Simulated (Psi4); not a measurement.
**SiO (SMILES O=[Si]) at revPBE/def2-TZVPPD**

What is the vertical singlet–triplet gap of SiO at revPBE/def2-TZVPPD? Input form: a Python script.

Program for the calculation: Psi4 1.11.

1 further run of the same task is left out (it didn't finish).

### 1 The molecule

SiO: 2 atoms, total charge 0, spin state singlet. As SMILES, `O=[Si]`. The coordinates come from a PBE0-D4/def2-TZVP relaxation.

Bond lengths: O1–Si2 1.509 Å.

### 2 The energy at revPBE/def2-TZVPPD

Input file calc.py:

```python
import psi4

psi4.set_memory(1600000000)
psi4.set_num_threads(1)
psi4.core.set_output_file('output.dat', False)

geom = psi4.geometry("""
O     -0.640700     0.231500    -0.324000
Si     0.640700    -0.231500     0.324000
symmetry c1
""")

psi4.set_options({
    'basis': 'def2-TZVPPD',
    'puream': True,
    'e_convergence': 1e-09,
    'd_convergence': 1e-08,
    'scf_type': 'pk',
    'dft_radial_points': 99,
    'dft_spherical_points': 590,
})

e_tot, wfn = psi4.energy('REVPBE', molecule=geom, return_wfn=True)
psi4.oeprop(wfn, 'MULLIKEN_CHARGES', 'WIBERG_LOWDIN_INDICES', 'MAYER_INDICES')
print('E =', round(e_tot, 9))
```

The run is started by

```console
$ python calc.py
```

output.dat:

```text
[...]
  Running in c1 symmetry.
[...]
  Nuclear repulsion =   39.283332351226669
[...]
  Multiplicity = 1
[...]
  Nalpha       = 11
  Nbeta        = 11
[...]
    Number of basis functions: 88
[...]
   @RKS iter   1:  -364.30216588459604   -1.09561e-01   1.12980e-02 DIIS/ADIIS
[...]
   @RKS iter  11:  -364.68655604361072   -5.96856e-12   5.93936e-09 DIIS
[...]
    Orbital Energies [Eh]
    ---------------------
    Doubly Occupied:
       1A    -65.452718     2A    -18.754038     3A     -5.088142
       4A     -3.495562     5A     -3.495562     6A     -3.487548
       7A     -0.862704     8A     -0.391541     9A     -0.296694
      10A     -0.296694    11A     -0.273015
[...]
  @RKS Final Energy:  -364.68655604361072
   => Energetics <=
    Nuclear Repulsion Energy =             39.2833323512266688
    One-Electron Energy =                -583.1398875375198259
    Two-Electron Energy =                 208.5407285764172229
    DFT Exchange-Correlation Energy =     -29.3707294337348372
    Empirical Dispersion Energy =           0.0000000000000000
    VV10 Nonlocal Energy =                  0.0000000000000000
    Total Energy =                       -364.6865560436107216
[...]
 Multipole Moments:
 ------------------------------------------------------------------------------------
     Multipole            Electronic (a.u.)      Nuclear  (a.u.)        Total (a.u.)
 ------------------------------------------------------------------------------------
 L = 1.  Multiply by 2.5417464519 to convert [e a0] to [Debye]
 Dipole X            :         -0.0000000            0.0000000           -0.0000000
 Dipole Y            :          0.0000000            0.0000000            0.0000000
 Dipole Z            :          1.1098864            0.0073522            1.1172387
 Magnitude           :                                                    1.1172387
[...]
  Mulliken Charges: (a.u.)
   Center  Symbol    Alpha    Beta     Spin     Total
       1     O     4.20858  4.20858  0.00000 -0.41717
       2    SI     6.79142  6.79142  0.00000  0.41717
   Total alpha = 11.00000, Total beta = 11.00000, Total charge =  0.00000
  Mayer Bond Indices:
[...]
```

The script printed:

```text
E = -364.686556044
```

Run time: 6.3 s. Hardware: 1 thread of AMD EPYC 7R43 (Zen 3), shared host; peak memory 0.58 GiB.

### 3 The triplet, same level

Input file run.py:

```python
import psi4

psi4.set_memory('1600 MB')
psi4.set_num_threads(1)
psi4.set_output_file('psi4.out', False)

geom = psi4.geometry("""
0 3
O     -0.640700     0.231500    -0.324000
Si     0.640700    -0.231500     0.324000
symmetry c1
""")

psi4.set_options({
    'reference': 'uks',
    'puream': True,
    'e_convergence': 1e-09,
    'd_convergence': 1e-08,
    'scf_type': 'pk',
    'dft_radial_points': 99,
    'dft_spherical_points': 590,
    'maxiter': 200,
})

E, wfn = psi4.energy("revpbe/def2-TZVPPD", molecule=geom, return_wfn=True)
psi4.oeprop(wfn, "WIBERG_LOWDIN_INDICES", "MAYER_INDICES", "MULLIKEN_CHARGES", title="REVPBE")
print('E =', round(E, 9))
```

The run is started by

```console
$ python run.py
```

psi4.out:

```text
[...]
  Running in c1 symmetry.
[...]
  Nuclear repulsion =   39.283332351226669
[...]
  Multiplicity = 3
[...]
  Nalpha       = 12
  Nbeta        = 10
[...]
    Number of basis functions: 88
[...]
   @UKS iter   1:  -364.14943532234196    4.31694e-02   1.12355e-02 DIIS/ADIIS
[...]
   @UKS iter  13:  -364.54375765797931   -1.50067e-11   6.21310e-09 DIIS
[...]
   @S^2 Observed:                2.005494669E+00
[...]
    Orbital Energies [Eh]
    ---------------------
    Alpha Occupied:
       1A    -65.490071     2A    -18.788558     3A     -5.122383
       4A     -3.530730     5A     -3.528374     6A     -3.524889
       7A     -0.902017     8A     -0.438564     9A     -0.328634
      10A     -0.322519    11A     -0.320942    12A     -0.141511
    Alpha Virtual:
      13A     -0.134031    14A     -0.030625    15A     -0.000561
      16A      0.056131    17A      0.058834    18A      0.066551
      19A      0.069015    20A      0.069298    21A      0.095875
      22A      0.096864    23A      0.131473    24A      0.208460
      25A      0.234370    26A      0.235775    27A      0.235816
[...]
  @UKS Final Energy:  -364.54375765797931
   => Energetics <=
    Nuclear Repulsion Energy =             39.2833323512266688
    One-Electron Energy =                -582.3867105380945759
    Two-Electron Energy =                 207.9332752577344365
    DFT Exchange-Correlation Energy =     -29.3736547288458674
    Empirical Dispersion Energy =           0.0000000000000000
    VV10 Nonlocal Energy =                  0.0000000000000000
    Total Energy =                       -364.5437576579793131
[...]
 Multipole Moments:
 ------------------------------------------------------------------------------------
     Multipole            Electronic (a.u.)      Nuclear  (a.u.)        Total (a.u.)
 ------------------------------------------------------------------------------------
 L = 1.  Multiply by 2.5417464519 to convert [e a0] to [Debye]
 Dipole X            :         -0.0000000            0.0000000           -0.0000000
 Dipole Y            :          0.0000000            0.0000000            0.0000000
 Dipole Z            :          0.8790703            0.0073522            0.8864225
 Magnitude           :                                                    0.8864225
[...]
  Mulliken Charges: (a.u.)
   Center  Symbol    Alpha    Beta     Spin     Total
       1     O     4.39314  3.85379  0.53935 -0.24693
       2    SI     7.60686  6.14621  1.46065  0.24693
   Total alpha = 12.00000, Total beta = 10.00000, Total charge =  0.00000
  Mayer Bond Indices:
  Total Bond Index:
  Irrep: 1 Size: 2 x 2
                 1                   2
[...]
```

On the terminal:

```text
E = -364.543757658
```

It took 9.6 s on 1 thread of AMD EPYC 7R43 (Zen 3), shared host; peak memory 0.58 GiB.

### 4 Outcome

At revPBE/def2-TZVPPD:

```
                                        quantity          value
                           singlet: total energy  -364.68656 Eh
                          singlet: dipole moment         2.84 D
                            singlet: HOMO energy       -7.43 eV
                            singlet: LUMO energy       -2.82 eV
                          singlet: HOMO–LUMO gap        4.61 eV
                           triplet: total energy  -364.54376 Eh
                          triplet: dipole moment         2.25 D
     triplet: HOMO energy (highest over α and β)       -3.85 eV
                                   triplet: ⟨S²⟩          2.005
vertical energy of the triplet above the singlet       3.886 eV
```

At this shape the triplet lies 3.89 eV (90 kcal/mol) above the singlet.
